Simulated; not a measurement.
Born–Oppenheimer molecular dynamics of C₂H₄N (7 atoms, charge -1, multiplicity 1). It starts at the highest image of a converged band. Of that band: Neighbouring images differ by up to 1.2 eV, so the band resolves the path poorly. A vibrational analysis at the climbing image gives one clearly imaginary mode, 1620i cm⁻¹: a first-order saddle point.

Theory: UKS B3LYP-D4/def2-SVP.

```json
{
 "ensemble": "NVE (velocity Verlet)",
 "time step": "0.5 fs",
 "steps asked": "200",
 "starting velocities drawn for": "100 K",
 "seed": "9405"
}
```

First frame:

```xyz
7
Properties=species:S:1:pos:R:3
C -0.594 0.643 -0.325
C 0.081 -0.401 0.425
N 1.391 -0.526 0.369
H -1.607 0.908 0.014
H -0.043 1.470 -0.861
H -0.862 -0.688 -0.479
H 1.634 -1.406 0.856
```

Question: How far do the bonds stretch over the last three quarters of this one trajectory? (Pairs bonded in most of those frames.)

Answer: 
```csv
bond,mean (Å),spread (Å),shortest,longest
C1–C2,1.411,0.041,1.33,1.47
C1–H4,1.106,0.011,1.08,1.13
C1–H5,1.109,0.017,1.08,1.15
C2–N3,1.348,0.048,1.27,1.43
C2–H6,1.244,0.128,1.00,1.49
N3–H7,1.040,0.014,1.00,1.06
```

Mean temperature of the second half: 2017 K. The conserved energy stayed within 0.85 meV per atom of its start (net change -0.33 meV per atom), so the integration is sound. The system heated up, since it started high on the potential surface and ran downhill. A run of 0.1 ps of so small a system gives no equilibrium averages. The orbitals stay closed-shell, which can raise the energy where a bond breaks towards radicals; this wasn't checked here. Limits of this set-up: an anion without diffuse functions, the dipole of an ion depends on the origin.

Run time: 7.6 min on 1 thread of Arm Neoverse V1, on a shared host, peak memory 0.13 GiB.
